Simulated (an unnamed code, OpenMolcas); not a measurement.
**A small benchmark: atomisation enthalpy at 298 K**

6 molecules with nitrogen; the atomisation enthalpy at 298 K in kJ/mol, computed less measured. Shapes, held fixed at every level: PBE0-D4/def2-TZVP. Flexible molecules stand in one conformer, not always the lowest. Thermal terms are harmonic and unscaled (B3LYP/6-31G*, PBE0-D4/def2-TZVP); the spin-orbit lowering of the free atoms is taken from their spectra. Programs: unnamed code, OpenMolcas 26.06. Measured values: Active Thermochemical Tables, CRC Handbook of Chemistry and Physics.

Levels: A = HF/STO-3G; B = HF/def2-TZVPP; C = wB97M-V/def2-TZVPP; D = CCSD(T)/CBS estimate.

```json
{"molecule": "C2N2 (SMILES [C-]#[N+][N+]#[C-])", "from tabulated heats": "1766", "A": "-1094", "B": "-837", "C": "+26", "D": "-18"}
{"molecule": "CH4N2O (urea)", "from tabulated heats": "3029", "A": "-1294", "B": "-1118", "C": "+14", "D": "-17"}
{"molecule": "C2H7N (dimethylamine)", "from tabulated heats": "3448", "A": "-421", "B": "-989", "C": "+11", "D": "-2"}
{"molecule": "C3H7N (cyclopropylamine)", "from tabulated heats": "4072", "A": "-611", "B": "-1190", "C": "+19", "D": "-8"}
{"molecule": "C3H9N (propylamine)", "from tabulated heats": "4655", "A": "-505", "B": "-1294", "C": "+10", "D": "-6"}
{"molecule": "C4H11N (tert-butylamine)", "from tabulated heats": "5859", "A": "-575", "B": "-1602", "C": "+12", "D": "-6"}
```

Q: Which level does best on this set, which worst, and which err to one side?

A: 
```json
{"level": "HF/STO-3G", "kind": "Hartree–Fock", "mean error": "-750.0", "mean absolute error": "750.0", "worst case": "CH4N2O"}
{"level": "HF/def2-TZVPP", "kind": "Hartree–Fock", "mean error": "-1171.7", "mean absolute error": "1171.7", "worst case": "C4H11N"}
{"level": "wB97M-V/def2-TZVPP", "kind": "range-separated hybrid", "mean error": "+15.3", "mean absolute error": "15.3", "worst case": "C2N2"}
{"level": "CCSD(T)/CBS estimate", "kind": "coupled cluster or CI", "mean error": "-9.5", "mean absolute error": "9.5", "worst case": "C2N2"}
```

On this set CCSD(T)/CBS estimate has the smallest mean absolute error and HF/def2-TZVPP the largest. HF/STO-3G is too low in 6 of 6; HF/def2-TZVPP is too low in 6 of 6; wB97M-V/def2-TZVPP is too high in 6 of 6; CCSD(T)/CBS estimate is too low in 6 of 6. Heats of the atoms come from ATcT where it has them. The levels differ in basis as well as in method. The tabulated value of CH4N2O is in doubt (older tables, estimates, or at odds with other calculations) and kept here. Over the 5 molecules whose values aren't doubted the mean absolute errors are A 641.2; B 1182.4; C 15.6; D 8.0. For HF/def2-TZVPP the error tends to grow with the atomisation enthalpy. Hartree–Fock lacks correlation and underbinds. The CBS estimate extrapolates MP2 from def2-TZVPP and def2-QZVPP and adds CCSD(T) − MP2 in the triple-zeta set, cores frozen. The set is small.

Time and hardware: wall time, on various AMD EPYC, Arm Neoverse and Intel Xeon processors (where recorded): wB97M-V/def2-TZVPP single point in the unnamed code (6 runs, 4 to 16 atoms), 2.1 to 19 s each on 2 to 4 threads; CCSD(T)/def2-QZVPP single point in the unnamed code (4 atoms), 11 s on 4 threads; MP2/def2-QZVPP single point in the unnamed code (5 runs, 8 to 16 atoms), 8 to 42 s each on 2 to 4 threads; CCSD(T)/def2-TZVPP single point in the unnamed code (6 runs, 4 to 16 atoms), 1.8 s to 10 min each on 2 to 4 threads; PBE0-D4/def2-TZVP vibrational analysis in the unnamed code (5 runs, 4 to 16 atoms), 6.5 s to 5.1 min each on 2 to 4 threads. Some hosts were shared, and the unnamed code was a development build.
